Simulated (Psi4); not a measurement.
# N2O (nitrous oxide) at MP2/cc-pVTZ

What is the energy change on altering one bond length of N2O (nitrous oxide) at MP2/cc-pVTZ? 

The results are computed with Psi4 1.11.

2 further runs of the same task are left out: 2 set aside as unsound or not needed.

## Step 1: Starting point

The species is N2O (3 atoms), meant as a singlet with charge 0. As SMILES, `N#[N+][O-]`. The coordinates come from a PBE0-D4/def2-TZVP relaxation.

Bond lengths: N1–N2 1.118 Å, N2–O3 1.174 Å. Angles: N1–N2–O3 180.0°.

## Step 2: The energy at MP2/cc-pVTZ

The input, input.json:

```json
{
  "schema_name": "qcschema_input",
  "schema_version": 1,
  "molecule": {
    "schema_name": "qcschema_molecule",
    "schema_version": 2,
    "symbols": ["N", "N", "O"],
    "geometry": [-0.96697286, 1.89218277, -0.31728502, -0.0158737, 0.03118048, -0.00529123, 0.98284656, -1.92336325, 0.32257625],
    "molecular_charge": 0,
    "molecular_multiplicity": 1,
    "fix_symmetry": "c1",
    "fix_com": true,
    "fix_orientation": true
  },
  "driver": "energy",
  "model": {
    "method": "mp2",
    "basis": "cc-pVTZ"
  },
  "keywords": {
    "puream": true,
    "e_convergence": 1e-09,
    "d_convergence": 1e-08,
    "scf_type": "pk",
    "num_frozen_docc": 3,
    "mp2_type": "conv"
  }
}
```

On the command line:

```console
psi4 --qcschema input.json -n 1 --memory 1600MB
```

stdout:

```text
[...]
  Running in c1 symmetry.
[...]
  Nuclear repulsion =   61.347861697462953
[...]
  Multiplicity = 1
[...]
  Nalpha       = 11
  Nbeta        = 11
[...]
    Number of basis functions: 90
[...]
   @RHF iter   1:  -183.67423735895602   -4.97300e-01   5.12665e-03 DIIS/ADIIS
[...]
   @RHF iter  11:  -183.75194984713269   -1.27898e-11   6.83733e-09 DIIS
[...]
    Orbital Energies [Eh]
    ---------------------
    Doubly Occupied:
       1A    -20.652951     2A    -15.841723     3A    -15.690916
       4A     -1.620760     5A     -1.428824     6A     -0.830961
       7A     -0.767195     8A     -0.767195     9A     -0.695675
      10A     -0.489899    11A     -0.489899
[...]
  @RHF Final Energy:  -183.75194984713269
   => Energetics <=
    Nuclear Repulsion Energy =             61.3478616974629531
    One-Electron Energy =                -371.6476288077936374
    Two-Electron Energy =                 126.5478172631979845
    Total Energy =                       -183.7519498471326642
[...]
 Multipole Moments:
 ------------------------------------------------------------------------------------
     Multipole            Electronic (a.u.)      Nuclear  (a.u.)        Total (a.u.)
 ------------------------------------------------------------------------------------
 L = 1.  Multiply by 2.5417464519 to convert [e a0] to [Debye]
 Dipole X            :         -1.0809617            0.9828466           -0.0981151
 Dipole Y            :          2.1154261           -1.9233632            0.1920628
 Dipole Z            :         -0.3548189            0.3225763           -0.0322426
 Magnitude           :                                                    0.2180695
[...]
	SCS-MP2 Total Energy (a.u.)        :  -184.36883231031479
	SOS-MP2 Total Energy (a.u.)        :  -184.31108055814556
	SCSN-MP2 Total Energy (a.u.)       :  -184.05687909858611
[...]
	SOS-PI-MP2 Total Energy (a.u.)     :  -184.40426900998105
[...]
	MP2 Total Energy (a.u.)            :  -184.39114736281769
[...]
```

The result, in JSON:

```text
{
 "driver": "energy",
 "model": {
  "method": "mp2",
  "basis": "cc-pVTZ"
 },
 "success": true,
 "return_result": -184.3911473628177,
 "properties": {
  "calcinfo_nbasis": 90,
  "calcinfo_nmo": 90,
  "calcinfo_nalpha": 11,
  "calcinfo_nbeta": 11,
  "calcinfo_natom": 3,
  "nuclear_repulsion_energy": 61.34786169746295,
  "return_energy": -184.3911473628177,
  "scf_one_electron_energy": -371.64762880779364,
  "scf_two_electron_energy": 126.54781726319798,
  "scf_dipole_moment": [-0.09811510430144654, 0.19206283854072526, -0.03224263119526505],
  "scf_total_energy": -183.7519498471327,
  "scf_iterations": 11,
  "mp2_same_spin_correlation_energy": -0.17325525650760806,
  "mp2_opposite_spin_correlation_energy": -0.4659422591773894,
  "mp2_singles_energy": 0.0,
  "mp2_doubles_energy": -0.6391975156849974,
  "mp2_correlation_energy": -0.639197515684998,
  "mp2_total_energy": -184.3911473628177
 }
}
```

Run time: 6.6 s. Hardware: 1 thread of Intel Xeon Platinum 8259CL at 2.50GHz (Skylake/Cascade Lake), shared host; peak memory 0.48 GiB.

## Step 3: The distorted shape, same level

The input, n2o.dat:

```
memory 1.6 GB

molecule {
  0 1
  N     -1.145919     2.242498    -0.376106
  N     -0.642619     1.257698    -0.211006
  O      0.520100    -1.017800     0.170700
  units angstrom
  symmetry c1
  no_reorient
  no_com
}

set basis cc-pVTZ
set puream true
set e_convergence 1e-09
set d_convergence 1e-08
set scf_type pk
set num_frozen_docc 3
set mp2_type conv

result, w = energy('mp2', return_wfn=True)
```

On the command line:

```console
psi4 -i n2o.dat -o n2o.out -n 1
```

n2o.out:

```text
[...]
  Running in c1 symmetry.
[...]
  Nuclear repulsion =   42.663102517428712
[...]
  Multiplicity = 1
[...]
  Nalpha       = 11
  Nbeta        = 11
[...]
    Number of basis functions: 90
[...]
   @RHF iter   1:  -183.42738744382203   -1.47987e+00   5.09372e-03 ADIIS/DIIS
[...]
   @RHF iter  11:  -183.66488208135402   -4.71800e-12   6.31628e-09 DIIS
[...]
    Orbital Energies [Eh]
    ---------------------
    Doubly Occupied:
       1A    -20.692752     2A    -15.701237     3A    -15.698093
       4A     -1.465467     5A     -1.251486     6A     -0.796662
       7A     -0.643396     8A     -0.614406     9A     -0.614406
      10A     -0.573270    11A     -0.573270
[...]
  @RHF Final Energy:  -183.66488208135402
   => Energetics <=
    Nuclear Repulsion Energy =             42.6631025174287117
    One-Electron Energy =                -335.4070816322599740
    Two-Electron Energy =                 109.0790970334772680
    Total Energy =                       -183.6648820813540226
[...]
 Multipole Moments:
 ------------------------------------------------------------------------------------
     Multipole            Electronic (a.u.)      Nuclear  (a.u.)        Total (a.u.)
 ------------------------------------------------------------------------------------
 L = 1.  Multiply by 2.5417464519 to convert [e a0] to [Debye]
 Dipole X            :         15.7504829          -15.7961564           -0.0456736
 Dipole Y            :        -30.8245959           30.9139768            0.0893808
 Dipole Z            :          5.1707653           -5.1857562           -0.0149909
 Magnitude           :                                                    0.1014876
[...]
	SCS-MP2 Total Energy (a.u.)        :  -184.20940919436450
	SOS-MP2 Total Energy (a.u.)        :  -184.16640575507543
	SCSN-MP2 Total Energy (a.u.)       :  -183.89194024080032
[...]
	SOS-PI-MP2 Total Energy (a.u.)     :  -184.24999303402902
[...]
	MP2 Total Energy (a.u.)            :  -184.21182879398907
[...]
```

Wall time 6.3 s (1 thread of Intel Xeon Platinum 8259CL at 2.50GHz (Skylake/Cascade Lake), shared host); peak memory 0.46 GiB.

## Step 4: Summary of results

Level: MP2/cc-pVTZ, 3 core orbitals frozen.

| quantity | value |
| --- | --- |
| first shape: total energy | -184.39115 Eh |
| first shape: HOMO energy (Hartree–Fock orbitals) | -13.33 eV |
| first shape: LUMO energy (Hartree–Fock orbitals) | 4.40 eV |
| first shape: HOMO–LUMO gap (Hartree–Fock orbitals) | 17.73 eV |
| first shape: correlation energy (3 core orbitals frozen) | -639.2 mEh |
| distorted shape: total energy | -184.21183 Eh |
| distorted shape: HOMO energy (Hartree–Fock orbitals) | -15.60 eV |
| distorted shape: LUMO energy (Hartree–Fock orbitals) | 0.24 eV |
| distorted shape: HOMO–LUMO gap (Hartree–Fock orbitals) | 15.84 eV |
| distorted shape: correlation energy (3 core orbitals frozen) | -546.9 mEh |
| energy change with the N2–O3 bond stretched from 1.174 to 2.584 Å | 4.880 eV |

In words: With the N2–O3 bond stretched from 1.174 to 2.584 Å the energy rises by 4.88 eV (113 kcal/mol). The first shape isn't relaxed at this level, so the change isn't measured from a minimum. A restricted reference can't describe the breaking bond well at this length.
